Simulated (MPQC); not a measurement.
# CH2O (SMILES [CH2][O]): levels of theory compared

Wanted: a comparison of 6 runs (UHF/STO-3G, UHF/3-21G, UHF/def2-SVP, UB3LYP/6-31G*, UPBE0/def2-SVP, UBLYP/6-31+G*) of CH2O. 

Program for the calculation: MPQC 2.3.1.

4 further runs of the same task are left out: 1 that didn't finish, 3 set aside as unsound or not needed.

### Step 1. The structure to begin with

CH2O has 4 atoms, charge 0, and is taken as a triplet. As SMILES, `[CH2][O]`. The coordinates come from a GFN2-xTB relaxation.

Bond lengths: C1–O2 1.274 Å, C1–H3 1.103 Å, C1–H4 1.103 Å. Angles: O2–C1–H3 116.8°, O2–C1–H4 116.8°, H3–C1–H4 107.0°.

### Step 2. Energy and forces at UHF/STO-3G (run 1)

File mol.in:

```
molecule<Molecule>: (
    symmetry = c1
    unit = bohr
    { atoms geometry } = {
        C  [ 0.10121373    -0.06232317    -0.40910681 ]
        O  [ 1.83518863     1.27273054     0.59564167 ]
        H  [ -1.79898148     0.78835594    -0.51073628 ]
        H  [ -0.13742088    -1.99876332     0.32420141 ]
    }
)
basis<GaussianBasisSet>: (
    name = "STO-3G"
    molecule = $:molecule
    basisdir = "."
    puream = yes
)
mpqc: (
    checkpoint = no
    savestate = no
    restart = no
    do_energy = yes
    do_gradient = yes
    optimize = no
    mole<UHF>: (
        molecule = $:molecule
        basis = $:basis
        total_charge = 0
        multiplicity = 3
        memory = 1000000000
        print_evals = yes
        print_npa = yes
        maxiter = 120
        value_accuracy = 1e-08
        guess_wavefunction<UHF>: (
            molecule = $:molecule
            total_charge = 0
            multiplicity = 3
            memory = 1000000000
            value_accuracy = 1e-3
            basis<GaussianBasisSet>: (
                name = "STO-3G"
                molecule = $:molecule
            )
        )
    )
)
```

The basis set STO-3G is read from a file made from the Basis Set Exchange's data (not shown).

On the command line:

```bash
$ mpqc mol.in > mol.out
```

The program printed:

```text
MPQC: Massively Parallel Quantum Chemistry
[...]
      USCF::init: total charge = 0
[...]
      iter     1 energy = -111.8702849073 delta = 5.31258e-01
[...]
  <S^2>      = 2.002827
  total scf energy = -112.3098911206
[...]
Value of the MolecularEnergy: -112.3098911206
  Gradient of the MolecularEnergy:
      1    0.1339478498
      2    0.0965321013
      3    0.0557530149
      4   -0.1063425688
      5   -0.0821212850
      6   -0.0624881934
      7   -0.0134663384
      8   -0.0077685837
      9    0.0035430267
     10   -0.0141389426
     11   -0.0066422326
     12    0.0031921518
[...]
      symmetry = c1
[...]
      nbasis = 12
[...]
    nalpha = 9
    nbeta = 7
[...]
```

Wall time 0.12 s (1 thread of Arm Neoverse V1, shared host).

### Step 3. Energy and gradient at UHF/3-21G (run 2)

File input.in:

```
% CH2O
molecule<Molecule>: (
  symmetry = c1
  unit = angstrom
  { atoms geometry } = {
    C  [ 0.053560    -0.032980    -0.216490 ]
    O  [ 0.971140     0.673500     0.315200 ]
    H  [ -0.951980     0.417180    -0.270270 ]
    H  [ -0.072720    -1.057700     0.171560 ]
  }
)
basis<GaussianBasisSet>: (
  name = "3-21G"
  molecule = $:molecule
  basisdir = "."
  puream = yes
)
mpqc: (
  checkpoint = no
  savestate = no
  restart = no
  do_energy = yes
  do_gradient = yes
  optimize = no
  mole<UHF>: (
    molecule = $:molecule
    basis = $:basis
    total_charge = 0
    multiplicity = 3
    memory = 1000000000
    print_evals = yes
    print_npa = yes
    maxiter = 120
    value_accuracy = 1e-08
    guess_wavefunction<UHF>: (
      molecule = $:molecule
      total_charge = 0
      multiplicity = 3
      memory = 1000000000
      value_accuracy = 1e-3
      basis<GaussianBasisSet>: (
        name = "STO-3G"
        molecule = $:molecule
      )
    )
  )
)
```

The basis set 3-21G is read from a file made from the Basis Set Exchange's data (not shown).

On the command line:

```bash
$ mpqc input.in > input.out
```

The program printed:

```text
MPQC: Massively Parallel Quantum Chemistry
[...]
      USCF::init: total charge = 0
[...]
      iter     1 energy = -111.8702849817 delta = 5.31258e-01
[...]
  <S^2>      = 2.008002
  total scf energy = -113.1543848407
[...]
Value of the MolecularEnergy: -113.1543848407
  Gradient of the MolecularEnergy:
      1    0.0946630426
      2    0.0651552618
      3    0.0291804702
      4   -0.0662911845
      5   -0.0509284357
      6   -0.0380844962
      7   -0.0158360215
      8   -0.0043422424
      9    0.0036272606
     10   -0.0125358366
     11   -0.0098845837
     12    0.0052767654
[...]
      symmetry = c1
[...]
      nbasis = 22
[...]
    nalpha = 9
    nbeta = 7
[...]
```

Run time: 0.2 s. Hardware: 1 thread of Arm Neoverse V1, shared host.

Runs 3 to 4 aren't shown in full; the table further down has their settings and results.

### Step 4. Energy and gradient at UPBE0/def2-SVP (run 5)

File input.in:

```
molecule<Molecule>: (
   symmetry = c1
   unit = angstrom
   { atoms geometry } = {
      C  [ 0.053560    -0.032980    -0.216490 ]
      O  [ 0.971140     0.673500     0.315200 ]
      H  [ -0.951980     0.417180    -0.270270 ]
      H  [ -0.072720    -1.057700     0.171560 ]
   }
)
basis<GaussianBasisSet>: (
   name = "def2-SVP"
   molecule = $:molecule
   basisdir = "."
   puream = yes
)
mpqc: (
   checkpoint = no
   savestate = no
   restart = no
   do_energy = yes
   do_gradient = yes
   optimize = no
   mole<UKS>: (
      molecule = $:molecule
      basis = $:basis
      total_charge = 0
      multiplicity = 3
      memory = 1000000000
      print_evals = yes
      print_npa = yes
      maxiter = 120
      value_accuracy = 1e-08
      functional<SumDenFunctional>: (
         a0 = 0.25
         coefs = [ 0.75 1 ]
         funcs: [ <PBEXFunctional>: () <PBECFunctional>: () ]
      )
      integrator<RadialAngularIntegrator>: ( grid = xfine )
      guess_wavefunction<UHF>: (
         molecule = $:molecule
         total_charge = 0
         multiplicity = 3
         memory = 1000000000
         value_accuracy = 1e-3
         basis<GaussianBasisSet>: (
            name = "STO-3G"
            molecule = $:molecule
         )
      )
   )
)
```

The basis set def2-SVP is read from a file made from the Basis Set Exchange's data (not shown).

On the command line:

```bash
$ mpqc input.in > input.out
```

The program printed:

```text
MPQC: Massively Parallel Quantum Chemistry
[...]
      USCF::init: total charge = 0
[...]
      iter     1 energy = -111.8702849817 delta = 5.31258e-01
[...]
  Integrated electron density error = -0.000240365728
  iter     1 energy = -114.0081167423 delta = 1.45923e-01
  Integrated electron density error = -0.000186288523
  iter     2 energy = -114.1537967280 delta = 2.47114e-02
[...]
  Integrated electron density error = 0.000000077784
  iter    22 energy = -114.1772867735 delta = 1.52583e-08
  Integrated electron density error = 0.000000077784
  iter    23 energy = -114.1772867735 delta = 2.25410e-08
  Integrated electron density error = 0.000000077783
  iter    24 energy = -114.1772867735 delta = 1.24947e-08
[...]
  <S^2>      = 2.005360
  total scf energy = -114.1772867735
[...]
  Integrated electron density error = 0.000000077497
  Total Gradient:
[...]
Value of the MolecularEnergy: -114.1772867735
  Gradient of the MolecularEnergy:
      1    0.0124861824
      2    0.0110911031
      3    0.0122634324
      4   -0.0108499924
      5   -0.0090816033
      6   -0.0087505719
      7    0.0035142217
      8   -0.0082729638
      9    0.0004248692
     10   -0.0051504116
     11    0.0062634640
     12   -0.0039377297
[...]
        symmetry = c1
[...]
        nbasis = 38
[...]
      nalpha = 9
      nbeta = 7
[...]
```

Run time: 22 s. Hardware: 1 thread of Arm Neoverse V1, shared host.

### Step 5. Energy and gradient at UBLYP/6-31+G(d) (spherical functions) (run 6)

File mol.in:

```
% CH2O
molecule<Molecule>: (
  symmetry = c1
  unit = angstrom
  { atoms geometry } = {
    C  [ 0.053560      -0.032980      -0.216490 ]
    O  [ 0.971140       0.673500       0.315200 ]
    H  [ -0.951980       0.417180      -0.270270 ]
    H  [ -0.072720      -1.057700       0.171560 ]
  }
)
basis<GaussianBasisSet>: (
  name = "6-31+G*"
  molecule = $:molecule
  basisdir = "."
  puream = yes
)
mpqc: (
  checkpoint = no
  savestate = no
  restart = no
  do_energy = yes
  do_gradient = yes
  optimize = no
  mole<UKS>: (
    molecule = $:molecule
    basis = $:basis
    total_charge = 0
    multiplicity = 3
    memory = 1000000000
    print_evals = yes
    print_npa = yes
    maxiter = 120
    value_accuracy = 1e-08
    functional<StdDenFunctional>: ( name = "BLYP" )
    integrator<RadialAngularIntegrator>: ( grid = xfine )
    guess_wavefunction<UHF>: (
      molecule = $:molecule
      total_charge = 0
      multiplicity = 3
      memory = 1000000000
      value_accuracy = 1e-3
      basis<GaussianBasisSet>: (
        name = "STO-3G"
        molecule = $:molecule
      )
    )
  )
)
```

The basis set 6-31+G* is read from a file made from the Basis Set Exchange's data (not shown).

On the command line:

```bash
$ mpqc mol.in > mol.out
```

The program printed:

```text
MPQC: Massively Parallel Quantum Chemistry
[...]
      USCF::init: total charge = 0
[...]
      iter     1 energy = -111.8702849817 delta = 5.31258e-01
[...]
  Integrated electron density error = -0.000203109958
  iter     1 energy = -114.1869552765 delta = 1.35925e-01
  Integrated electron density error = -0.000188357812
  iter     2 energy = -114.3381761819 delta = 2.75482e-02
[...]
  Integrated electron density error = 0.000000134361
  iter    24 energy = -114.3694365570 delta = 3.54046e-08
  Integrated electron density error = 0.000000134361
  iter    25 energy = -114.3694365570 delta = 2.34791e-08
  Integrated electron density error = 0.000000134361
  iter    26 energy = -114.3694365570 delta = 1.49157e-08
[...]
  <S^2>      = 2.003799
  total scf energy = -114.3694365570
[...]
  Integrated electron density error = 0.000000132657
  Total Gradient:
[...]
Value of the MolecularEnergy: -114.3694365570
  Gradient of the MolecularEnergy:
      1    0.0181206528
      2    0.0174866903
      3    0.0223733316
      4   -0.0232698795
      5   -0.0187493607
      6   -0.0162888162
      7    0.0080049766
      8   -0.0084777540
      9   -0.0003095547
     10   -0.0028557498
     11    0.0097404245
     12   -0.0057749607
[...]
        symmetry = c1
[...]
        nbasis = 40
[...]
      nalpha = 9
      nbeta = 7
[...]
```

Run time: 26 s. Hardware: 1 thread of Arm Neoverse V1, shared host.

### Step 6. Overview of the runs

| run | level | starting guess | integration grid | energy (Eh) | ⟨S²⟩ | largest force (eV/Å) | wall time |
| --- | --- | --- | --- | --- | --- | --- | --- |
| 1 | UHF/STO-3G | STO-3G | – | -112.309891 | 2.003 | 8.961 | 0.12 s |
| 2 | UHF/3-21G | STO-3G | – | -113.154385 | 2.008 | 6.097 | 0.2 s |
| 3 | UHF/def2-SVP | MINI (Huzinaga) | – | -113.701564 | 2.013 | 3.582 | 0.76 s |
| 4 | UB3LYP/6-31G* (spherical functions) | STO-3G | xfine | -114.387871 | 2.005 | 2.003 | 17 s |
| 5 | UPBE0/def2-SVP | STO-3G | xfine | -114.177287 | 2.005 | 1.065 | 22 s |
| 6 | UBLYP/6-31+G* (spherical functions) | STO-3G | xfine | -114.369437 | 2.004 | 1.750 | 26 s |

### Step 7. Results

```
                       quantity          value
            run 6: total energy  -114.36944 Eh
                    run 6: ⟨S²⟩          2.004
run 6: largest force on an atom     1.750 eV/Å
```

**Reading.** Totals of different functionals can't be ranked against each other. In run 1 the basis is minimal, so the values are rough. All runs together took 65 s, the longest 26 s.
